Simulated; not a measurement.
## Molecular dynamics of CH6N2O

Input:

```yaml
crystal:
  periodic: [false, false, false]
  atoms:
    - { symbol: "N", position_ang: [0.139597, -0.26852, -1.410667] }
    - { symbol: H, position_ang: [-0.614078, -0.606271, -2.066023] }
    - { symbol: H, position_ang: [-0.115733, 0.778549, -0.796661] }
    - { symbol: H, position_ang: [1.039794, -0.259012, -1.959554] }
    - { symbol: "N", position_ang: [0.089285, -0.692994, 0.9872] }
    - { symbol: C, position_ang: [-0.202804, 0.625642, 1.209481] }
    - { symbol: O, position_ang: [-0.327795, 1.510603, 0.21984] }
    - { symbol: H, position_ang: [0.192285, -0.830672, -0.326356] }
    - { symbol: H, position_ang: [0.145485, -1.255874, 1.883751] }
    - { symbol: H, position_ang: [-0.346036, 0.998548, 2.258888] }
magnetization:
  spin_polarized: true
basis:
  gaussian: { orbitals: STO-3G }
hamiltonian:
  xc: pbe
md:
  timestep: 2.0
  n_steps: 120
  ensemble: nvt_nose_hoover
  temperature: 3000.0
  initial_velocities: maxwell_boltzmann
  seed: 32276
  nose_hoover: { tau: 300.0, chain_length: 1 }
```

Launched with:

```bash
$ dft run input.yaml --threads 1 --pin off --max-ram 2048MiB --backend cpu --events-out ev --progress --plain --runs-dir out
```

It starts from a relaxed structure.

Output, in part (one step line in 3, the closing report, with atoms numbered from 0):

```
md step     0: t =     0.00 fs  T =  3000.0 K  F+E_penalty+E_count = -6073.25852592 eV  E_kin = 3.102240 eV  conserved = -6070.15628595 eV  (24 SCF iters)
md step     3: t =     6.00 fs  T =  1184.0 K  F+E_penalty+E_count = -6068.15648997 eV  E_kin = 1.224329 eV  conserved = -6066.93223677 eV  (34 SCF iters)
md step     6: t =    12.00 fs  T =  3535.1 K  F+E_penalty+E_count = -6070.66075195 eV  E_kin = 3.655586 eV  conserved = -6067.00587503 eV  (30 SCF iters)
md step     9: t =    18.00 fs  T =  1990.9 K  F+E_penalty+E_count = -6067.32650936 eV  E_kin = 2.058718 eV  conserved = -6065.26978776 eV  (34 SCF iters)
md step    12: t =    24.00 fs  T =   958.5 K  F+E_penalty+E_count = -6066.72491677 eV  E_kin = 0.991176 eV  conserved = -6065.73655681 eV  (78 SCF iters)
md step    15: t =    30.00 fs  T =  4757.7 K  F+E_penalty+E_count = -6071.00954309 eV  E_kin = 4.919888 eV  conserved = -6066.09517835 eV  (36 SCF iters)
md step    18: t =    36.00 fs  T = 188120.3 K  F+E_penalty+E_count = -6064.86144554 eV  E_kin = 194.531471 eV  conserved = -5868.92328192 eV  (36 SCF iters)
md step    21: t =    42.00 fs  T = 175214.1 K  F+E_penalty+E_count = -6060.50355841 eV  E_kin = 181.185386 eV  conserved = -5868.34311902 eV  (40 SCF iters)
md step    24: t =    48.00 fs  T = 159391.2 K  F+E_penalty+E_count = -6061.15846998 eV  E_kin = 164.823231 eV  conserved = -5868.60695935 eV  (40 SCF iters)
md step    27: t =    54.00 fs  T = 140397.6 K  F+E_penalty+E_count = -6062.62976094 eV  E_kin = 145.182308 eV  conserved = -5868.25576614 eV  (38 SCF iters)
md step    30: t =    60.00 fs  T = 118252.4 K  F+E_penalty+E_count = -6062.93380112 eV  E_kin = 122.282394 eV  conserved = -5868.16207158 eV  (38 SCF iters)
md step    33: t =    66.00 fs  T = 96260.6 K  F+E_penalty+E_count = -6063.03672706 eV  E_kin = 99.541124 eV  conserved = -5868.21714628 eV  (34 SCF iters)
md step    36: t =    72.00 fs  T = 75847.6 K  F+E_penalty+E_count = -6062.57439856 eV  E_kin = 78.432437 eV  conserved = -5868.45120521 eV  (33 SCF iters)
md step    39: t =    78.00 fs  T = 58910.3 K  F+E_penalty+E_count = -6061.81624690 eV  E_kin = 60.917992 eV  conserved = -5867.86148075 eV  (34 SCF iters)
md step    42: t =    84.00 fs  T = 45581.0 K  F+E_penalty+E_count = -6061.81670387 eV  E_kin = 47.134437 eV  conserved = -5867.32765077 eV  (31 SCF iters)
md step    45: t =    90.00 fs  T = 35867.4 K  F+E_penalty+E_count = -6063.42218862 eV  E_kin = 37.089745 eV  conserved = -5867.28519056 eV  (32 SCF iters)
md step    48: t =    96.00 fs  T = 27071.6 K  F+E_penalty+E_count = -6062.94769198 eV  E_kin = 27.994188 eV  conserved = -5866.70348003 eV  (29 SCF iters)
md step    51: t =   102.00 fs  T = 21122.4 K  F+E_penalty+E_count = -6063.89288022 eV  E_kin = 21.842299 eV  conserved = -5866.75024154 eV  (29 SCF iters)
md step    54: t =   108.00 fs  T = 14910.0 K  F+E_penalty+E_count = -6063.62385533 eV  E_kin = 15.418145 eV  conserved = -5867.47427311 eV  (76 SCF iters)
md step    57: t =   114.00 fs  T = 11381.1 K  F+E_penalty+E_count = -6064.13631748 eV  E_kin = 11.768974 eV  conserved = -5867.61486363 eV  (30 SCF iters)
md step    60: t =   120.00 fs  T =  8174.4 K  F+E_penalty+E_count = -6063.85858064 eV  E_kin = 8.452942 eV  conserved = -5867.60640368 eV  (31 SCF iters)
md step    63: t =   126.00 fs  T =  6243.2 K  F+E_penalty+E_count = -6064.17665475 eV  E_kin = 6.455930 eV  conserved = -5867.65038030 eV  (28 SCF iters)
md step    66: t =   132.00 fs  T =  4798.0 K  F+E_penalty+E_count = -6064.49612870 eV  E_kin = 4.961519 eV  conserved = -5867.74720118 eV  (29 SCF iters)
md step    69: t =   138.00 fs  T =  3757.6 K  F+E_penalty+E_count = -6064.60337792 eV  E_kin = 3.885669 eV  conserved = -5867.61142754 eV  (29 SCF iters)
md step    72: t =   144.00 fs  T =  2759.1 K  F+E_penalty+E_count = -6064.64819490 eV  E_kin = 2.853105 eV  conserved = -5867.69521540 eV  (28 SCF iters)
md step    75: t =   150.00 fs  T =  1996.7 K  F+E_penalty+E_count = -6064.45634099 eV  E_kin = 2.064736 eV  conserved = -5867.52485927 eV  (30 SCF iters)
md step    78: t =   156.00 fs  T =  1566.5 K  F+E_penalty+E_count = -6064.69124419 eV  E_kin = 1.619928 eV  conserved = -5867.62878027 eV  (29 SCF iters)
md step    81: t =   162.00 fs  T =  1433.1 K  F+E_penalty+E_count = -6065.00614190 eV  E_kin = 1.481916 eV  conserved = -5867.61480338 eV  (29 SCF iters)
md step    84: t =   168.00 fs  T =   954.8 K  F+E_penalty+E_count = -6064.89484434 eV  E_kin = 0.987318 eV  conserved = -5867.65097933 eV  (28 SCF iters)
md step    87: t =   174.00 fs  T =   733.0 K  F+E_penalty+E_count = -6064.88037676 eV  E_kin = 0.757994 eV  conserved = -5867.58778620 eV  (29 SCF iters)
md step    90: t =   180.00 fs  T =   667.1 K  F+E_penalty+E_count = -6065.10872391 eV  E_kin = 0.689792 eV  conserved = -5867.66524403 eV  (29 SCF iters)
md step    93: t =   186.00 fs  T =   502.8 K  F+E_penalty+E_count = -6065.12097558 eV  E_kin = 0.519983 eV  conserved = -5867.66517196 eV  (29 SCF iters)
md step    96: t =   192.00 fs  T =   329.8 K  F+E_penalty+E_count = -6065.04727310 eV  E_kin = 0.341072 eV  conserved = -5867.63962705 eV  (29 SCF iters)
md step    99: t =   198.00 fs  T =   325.3 K  F+E_penalty+E_count = -6065.19575812 eV  E_kin = 0.336396 eV  conserved = -5867.68068891 eV  (29 SCF iters)
md step   102: t =   204.00 fs  T =   197.2 K  F+E_penalty+E_count = -6065.14889740 eV  E_kin = 0.203946 eV  conserved = -5867.69199316 eV  (30 SCF iters)
md step   105: t =   210.00 fs  T =   178.5 K  F+E_penalty+E_count = -6065.17544445 eV  E_kin = 0.184610 eV  conserved = -5867.68033432 eV  (29 SCF iters)
md step   108: t =   216.00 fs  T =   143.6 K  F+E_penalty+E_count = -6065.19596414 eV  E_kin = 0.148495 eV  conserved = -5867.68749717 eV  (31 SCF iters)
md step   111: t =   222.00 fs  T =   168.3 K  F+E_penalty+E_count = -6065.28944383 eV  E_kin = 0.173986 eV  conserved = -5867.70736947 eV  (30 SCF iters)
md step   114: t =   228.00 fs  T =   101.9 K  F+E_penalty+E_count = -6065.24951030 eV  E_kin = 0.105383 eV  conserved = -5867.69846822 eV  (31 SCF iters)
md step   117: t =   234.00 fs  T =    83.9 K  F+E_penalty+E_count = -6065.25549866 eV  E_kin = 0.086787 eV  conserved = -5867.69321275 eV  (31 SCF iters)
md step   120: t =   240.00 fs  T =    61.9 K  F+E_penalty+E_count = -6065.26910100 eV  E_kin = 0.064013 eV  conserved = -5867.70618631 eV  (76 SCF iters)
Total energy: -6065.26913694 eV, -222.8945295956 hartree
Atom 0 at     0.812960    -1.179620     2.561076 Å, force    -0.108032    -0.061251     0.200284 eV/Å
Atom 1 at   -14.691637    15.582674  -114.092321 Å, force     0.000001     0.000001    -0.000000 eV/Å
Atom 2 at     0.634023    -0.879861     1.532368 Å, force    -0.342757     0.214488    -0.693759 eV/Å
Atom 3 at     1.883499    -1.086673     2.557450 Å, force     0.391854     0.062932     0.231348 eV/Å
Atom 4 at     0.407039     0.163005     3.161230 Å, force     0.342293    -0.683013     0.762288 eV/Å
Atom 5 at    -0.279863     0.945979     2.165925 Å, force    -0.536191     0.553238     0.078790 eV/Å
Atom 6 at    -0.124909     0.709333     0.939206 Å, force     0.311152    -0.465280    -0.940805 eV/Å
Atom 7 at    -2.530791    -6.864158    -5.812826 Å, force    -0.000003     0.000001    -0.000000 eV/Å
Atom 8 at    -0.195143    -0.062477     4.013658 Å, force    -0.007761     0.269393     0.004163 eV/Å
Atom 9 at    -0.872632     1.802193     2.580609 Å, force    -0.050555     0.109491     0.357691 eV/Å
Dipole moment:    -0.010082     0.131977     0.232662 e Å
```

All steps were run. The conserved energy changed by up to 20000 meV per atom, so the integration failed: the time step of 2 fs is too long for the fastest motions that this run met, and the later frames carry no physical meaning.

Parted: N1–H2 1.05 → 118.87 Å, N1–H8 1.22 → 10.66 Å. Joined: N1–N5 2.44 → 1.53 Å. It ends as CH4N2O + H + H. Pairs count as bonded within 1.25 times the sum of covalent radii (0.12 Å more for H–H).

Last frame:

```xyz
10
Properties=species:S:1:pos:R:3
N 0.813 -1.180 2.561
H -14.692 15.583 -114.092
H 0.634 -0.880 1.532
H 1.883 -1.087 2.557
N 0.407 0.163 3.161
C -0.280 0.946 2.166
O -0.125 0.709 0.939
H -2.531 -6.864 -5.813
H -0.195 -0.062 4.014
H -0.873 1.802 2.581
```

Run time: 3.7 min on 1 CPU thread of a shared host.
